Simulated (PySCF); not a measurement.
# BH2F− (SMILES [BH2-]F) at NEVPT2(13,10)/STO-6G

Aim: the energy change on altering one bond length of BH2F− at NEVPT2(13,10)/STO-6G, from 2 runs. 

Program for the calculation: PySCF 2.14.0.

### Step 1. Starting point

BH2F− has 4 atoms, charge -1, and is taken as a doublet. As SMILES, `[BH2-]F`. The coordinates come from a GFN2-xTB relaxation.

Bond lengths: B1–F2 1.499 Å, B1–H3 1.242 Å, B1–H4 1.242 Å. Angles: F2–B1–H3 108.4°, F2–B1–H4 108.4°, H3–B1–H4 113.0°.

### Step 2. The energy at NEVPT2(13,10)/STO-6G

File job.py:

```python
import numpy
from pyscf import gto, scf, mp, mcscf, mrpt

molecule = gto.M(
    atom=[
    ('B', (-0.086340, 0.304430, 0.102380)),
    ('F', (1.031910, -0.468820, 0.732960)),
    ('H', (-1.140340, -0.333670, 0.256190)),
    ('H', (0.194760, 0.498060, -1.091520)),
],
    spin=1,
    basis='sto-6g',
    charge=-1,
    max_memory=1860,
    verbose=3,
)

mf = scf.ROHF(molecule)
mf.conv_tol = 1e-10
mf.kernel()
if not mf.converged:
    mf = mf.newton().run(mf.mo_coeff, mf.mo_occ)

pt = mp.MP2(scf.addons.convert_to_uhf(mf)).run()
noons, natorbs = mcscf.addons.make_natural_orbitals(pt)
print('natural occupations', numpy.round(noons[:40], 4))
cas = mcscf.CASSCF(mf, 10, 13)
cas.fix_spin_(ss=0.75)
cas.natorb = True
cas.kernel(natorbs)
e_pt2 = mrpt.NEVPT(cas).kernel()
e_final = cas.e_tot + e_pt2
print('E(%s) = %.9f' % ('NEVPT2', e_final))
```

Launch:

```sh
OMP_NUM_THREADS=1 python job.py
```

The log of the run:

```text
converged SCF energy = -124.55181607301
E(UMP2) = -124.596203962713  E_corr = -0.0443878897030183
E(SCS-UMP2) = -124.601776457925  E_corr = -0.0499603849151778
natural occupations [2.     1.9999 1.9997 1.9984 1.9973 1.992  1.99   1.9861 1.0021 0.0148
 0.0099 0.0098]
CASSCF energy = -124.616185888420
CASCI E = -124.616185888420  E(CI) = -40.7803987109517  S^2 = 0.7500000
Sr    (-1)',   E = -0.00000000000000
Si    (+1)',   E = -0.00023152774976
Sijrs (0)  ,   E = 0.00000000000000
Sijr  (+1) ,   E = -0.00000000000000
Srsi  (-1) ,   E = -0.00000000000000
Srs   (-2) ,   E = 0.00000000000000
Sij   (+2) ,   E = -0.00020705023178
Sir   (0)' ,   E = -0.00000000000000
Nevpt2 Energy = -0.000438577981544
E(NEVPT2) = -124.616624466
```

It took 17 s on 1 thread of Arm Neoverse V1, shared host; peak memory 0.16 GiB.

### Step 3. The distorted shape at the same level

File mol.xyz:

```xyz
4

B      0.440655     0.623477     0.025476
F      1.558905    -0.149773     0.656056
H     -1.140340    -0.333670     0.256190
H      0.721755     0.817107    -1.168424
```

File input.py:

```python
import numpy
from pyscf import gto, scf, mp, mcscf, mrpt

mol = gto.Mole()
mol.atom = 'mol.xyz'
mol.spin = 1
mol.charge = -1
mol.max_memory = 1860
mol.basis = 'sto-6g'
mol.verbose = 3
mol.build()

myscf = scf.ROHF(mol)
myscf.conv_tol = 1e-10
myscf.kernel()
if not myscf.converged:
    myscf = myscf.newton().run(myscf.mo_coeff, myscf.mo_occ)

pt = mp.MP2(scf.addons.convert_to_uhf(myscf)).run()
noons, natorbs = mcscf.addons.make_natural_orbitals(pt)
print('natural occupations', numpy.round(noons[:40], 4))
cas = mcscf.CASSCF(myscf, 10, 13)
cas.fix_spin_(ss=0.75)
cas.natorb = True
cas.kernel(natorbs)
e_pt2 = mrpt.NEVPT(cas).kernel()
e_tot = cas.e_tot + e_pt2
print('E = %.10f Eh' % e_tot)
```

Launch:

```sh
OMP_NUM_THREADS=1 python input.py
```

The log of the run:

```text
converged SCF energy = -124.449100582264
E(UMP2) = -124.506543761143  E_corr = -0.0574431788795968
E(SCS-UMP2) = -124.513314178895  E_corr = -0.0642135966316344
natural occupations [2.     2.     1.9996 1.9976 1.9959 1.9904 1.9845 1.9722 1.0028 0.0305
 0.0161 0.0103]
CASSCF energy = -124.534755385360
CASCI E = -124.534755385360  E(CI) = -39.9054258265822  S^2 = 0.7500000
Sr    (-1)',   E = -0.00000000000000
Si    (+1)',   E = -0.00020908119169
Sijrs (0)  ,   E = 0.00000000000000
Sijr  (+1) ,   E = -0.00000000000000
Srsi  (-1) ,   E = -0.00000000000000
Srs   (-2) ,   E = 0.00000000000000
Sij   (+2) ,   E = -0.00016041666337
Sir   (0)' ,   E = -0.00000000000000
Nevpt2 Energy = -0.000369497855059
E = -124.5351248832 Eh
```

It took 16 s on 1 thread of Arm Neoverse V1, shared host; peak memory 0.16 GiB.

### Step 4. Summary of results


```
                                                         quantity          value
                                        first shape: total energy  -124.61662 Eh
                                    distorted shape: total energy  -124.53512 Eh
energy change with the B1–H3 bond stretched from 1.242 to 1.862 Å       2.218 eV
```

With the B1–H3 bond stretched from 1.242 to 1.862 Å the energy rises by 2.22 eV (214 kJ/mol). The first shape isn't relaxed at this level, so the change isn't measured from a minimum. The minimal basis adds a large error of its own. The HOMO (first shape) lies at positive energy, 10.93 eV: the electron is unbound at this level or held by a compact basis; values depend on the basis. Mulliken charges (distorted shape) of the mean-field density run from -0.43 on H3 to +0.00 on B1. The HOMO (distorted shape) lies at positive energy, 9.44 eV: the electron is unbound at this level or held by a compact basis; values depend on the basis.
